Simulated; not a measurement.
Geometry (Å), basis def2-TZVPD:
```xyz
8

C     -0.01242     1.32206    -0.15806
O      0.00415     0.05348     0.61048
C      0.00797    -1.09298    -0.17316
H      0.86116     1.24655    -0.85628
H     -0.89502     1.23164    -0.84304
H      0.02048    -1.98821     0.47696
H     -0.88196    -1.15369    -0.83042
H      0.88880    -1.13866    -0.84378
```

Output of a run of the program:

```
WARN dft: RAYON_NUM_THREADS=4 ignored (pool sized by the plan → 4); use --threads N
Functional definition: B3LYP
integrals: 0.05 GiB planned
787 factors; their error is unknown
mean field: 0.59 GiB planned
mean field evaluation 1: about -4198.8205 eV, gradient 3.6e1 eV
mean field evaluation 2: about -4174.0866 eV, gradient 7.4e1 eV
mean field evaluation 4: about -4201.8586 eV, gradient 9.5e0 eV
mean field evaluation 8: about -4202.1024 eV, gradient 2.5e-1 eV
mean field evaluation 16: about -4202.0876 eV, gradient 3.7e-4 eV
mean field -4202.08764967 eV, -154.4238728479 hartree, gradient 2.0e-5 eV, S^2 0.000000; 0 other end points of the search recorded, 0 dependent functions left out
the calculation of the forces begins
reference -4202.08790845 eV, -154.4238823581 hartree; 13, 13 occupied and 146, 146 virtual orbitals, 787 factors
Total energy: -4202.08790845 eV, -154.4238823581 hartree
Atom 0 at    -0.012416     1.322064    -0.158060 Å, force     0.001300    -0.286705    -0.150475 eV/Å
Atom 1 at     0.004149     0.053481     0.610482 Å, force    -0.001620     0.220908     0.033946 eV/Å
Atom 2 at     0.007974    -1.092975    -0.173155 Å, force     0.000629    -0.180866    -0.120227 eV/Å
Atom 3 at     0.861164     1.246547    -0.856284 Å, force    -0.031120     0.093351     0.078617 eV/Å
Atom 4 at    -0.895018     1.231637    -0.843041 Å, force     0.030712     0.093876     0.078151 eV/Å
Atom 5 at     0.020477    -1.988209     0.476962 Å, force    -0.000353     0.032552    -0.010195 eV/Å
Atom 6 at    -0.881963    -1.153694    -0.830424 Å, force     0.006139     0.013492     0.045047 eV/Å
Atom 7 at     0.888802    -1.138660    -0.843776 Å, force    -0.005687     0.013392     0.045136 eV/Å
Dipole moment:     0.007626    -1.077877    -0.202341 e Å
```

### Question
Write an input that produces this run.

### Answer
This is not unique; one that fits is 
Input:
```yaml
crystal:
  periodic: [false, false, false]
  atoms:
    - {symbol: C, position_ang: [-0.01241639, 1.32206426, -0.15805984]}
    - {symbol: O, position_ang: [0.00414915, 0.05348056, 0.61048173]}
    - {symbol: C, position_ang: [0.00797392, -1.09297501, -0.17315524]}
    - {symbol: H, position_ang: [0.86116398, 1.24654712, -0.85628355]}
    - {symbol: H, position_ang: [-0.89501764, 1.23163680, -0.84304143]}
    - {symbol: H, position_ang: [0.02047670, -1.98820923, 0.47696201]}
    - {symbol: H, position_ang: [-0.88196323, -1.15369441, -0.83042416]}
    - {symbol: H, position_ang: [0.88880180, -1.13866028, -0.84377624]}
basis:
  gaussian:
    orbitals: def2-TZVPD
hamiltonian:
  xc: {name: B3LYP}
total_charge: -1
output: {forces: true}
```
